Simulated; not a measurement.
# [NO2]+ (SMILES O=[N+]=O) at PBE0/STO-3G

Aim: the energy change on altering one bond length of [NO2]+ at PBE0/STO-3G, from 2 runs. 

The calculation is run with an electronic-structure code.

### 1 The system as given

[NO2]+: 3 atoms, total charge +1, spin state singlet. SMILES: `O=[N+]=O`. The coordinates come from a PBE0-D4/def2-TZVP relaxation.

Bond lengths: O1–N2 1.110 Å, N2–O3 1.110 Å. Angles: O1–N2–O3 180.0°.

### 2 A single-point energy at PBE0/STO-3G

The input, input.yaml:

```yaml
crystal:
  periodic: [false, false, false]
  atoms:
    - {symbol: O, position_ang: [-0.572980, 0.927020, -0.209580]}
    - {symbol: N, position_ang: [-0.000010, -0.000010, -0.000000]}
    - {symbol: O, position_ang: [0.572990, -0.927010, 0.209580]}
basis:
  gaussian:
    orbitals: STO-3G
total_charge: 1
hamiltonian:
  xc: pbe0
accuracy: high
```

On the command line:

```
$ dft run input.yaml --threads 1 --pin off --max-ram 3480MiB --events-out events.jsonl --progress --plain --runs-dir runs
```

Log:

```text
Warning: RAYON_NUM_THREADS=1 ignored (pool sized by the plan → 1); use --threads N
Functional definition: PBE0
  name "PBE0"
  parameter a = 0.25
  parameter kappa = 0.804
  parameter beta = 0.06672455060314922
  exchange = (1 - a)*pbe_x(kappa = kappa, mu = beta*pi^2/3) + a*exact_x
  correlation = pbe_c(beta = beta)
251 factors; integrals over basis functions are off by at most 3.2e-8 eV
mean field evaluation 1: about -5486.5733 eV, gradient 3.2e1 eV
mean field evaluation 2: about -5484.8044 eV, gradient 4.2e1 eV
mean field evaluation 4: about -5489.0058 eV, gradient 3.7e-2 eV
mean field evaluation 8: about -5488.9951 eV, gradient 1.6e-3 eV
mean field evaluation 16: about -5488.9951 eV, gradient 1.2e-8 eV
mean field -5488.99509955 eV, -201.7168493339 hartree, gradient 1.2e-8 eV, S^2 0.000000; 0 other end points of the search recorded, 0 dependent functions left out
reference -5488.99510008 eV, -201.7168493536 hartree; 11, 11 occupied and 4, 4 virtual orbitals, 251 factors
Total energy: -5488.99510008 eV, -201.7168493536 hartree
```

Wall time 0.48 s (1 thread of Intel Xeon Platinum 8488C (Sapphire Rapids), shared host).

### 3 The distorted shape

The input, in.yaml:

```yaml
crystal:
  periodic: [false, false, false]
  atoms:
    - {symbol: O, position_ang: [-0.716212, 1.158761, -0.261971]}
    - {symbol: N, position_ang: [-0.000010, -0.000010, -0.000000]}
    - {symbol: O, position_ang: [0.572990, -0.927010, 0.209580]}
basis:
  gaussian:
    orbitals: STO-3G
total_charge: 1
hamiltonian:
  xc: {name: PBE0}
accuracy: high
```

On the command line:

```
$ dft run in.yaml --threads 1 --pin off --max-ram 3480MiB --events-out events.jsonl --progress --plain --runs-dir runs
```

Log:

```text
Warning: RAYON_NUM_THREADS=1 ignored (pool sized by the plan → 1); use --threads N
Functional definition: PBE0
  name "PBE0"
  parameter a = 0.25
  parameter kappa = 0.804
  parameter beta = 0.06672455060314922
  exchange = (1 - a)*pbe_x(kappa = kappa, mu = beta*pi^2/3) + a*exact_x
  correlation = pbe_c(beta = beta)
249 factors; integrals over basis functions are off by at most 2.5e-8 eV
mean field evaluation 1: about -5485.5682 eV, gradient 3.7e1 eV
mean field evaluation 2: about -5406.4572 eV, gradient 1.5e2 eV
mean field evaluation 4: about -5488.5045 eV, gradient 1.8e1 eV
mean field evaluation 8: about -5489.3217 eV, gradient 2.5e-2 eV
mean field evaluation 16: about -5489.2950 eV, gradient 8.5e-7 eV
mean field -5489.29501344 eV, -201.7278709660 hartree, gradient 4.6e-9 eV, S^2 0.000000; 0 other end points of the search recorded, 0 dependent functions left out
reference -5489.29501398 eV, -201.7278709861 hartree; 11, 11 occupied and 4, 4 virtual orbitals, 249 factors
Total energy: -5489.29501398 eV, -201.7278709861 hartree
```

Wall time 0.51 s (1 thread of Intel Xeon Platinum 8488C (Sapphire Rapids), shared host).

### 4 What came out

Level: PBE0/STO-3G.

```
                                                         quantity          value
                                        first shape: total energy  -201.71685 Eh
                                    distorted shape: total energy  -201.72787 Eh
energy change with the O1–N2 bond stretched from 1.110 to 1.387 Å      -0.300 eV
```

What this shows: With the O1–N2 bond stretched from 1.110 to 1.387 Å the energy falls by 0.30 eV (28.9 kJ/mol). The first shape isn't relaxed at this level, so the change isn't measured from a minimum. The minimal basis adds a large error of its own.
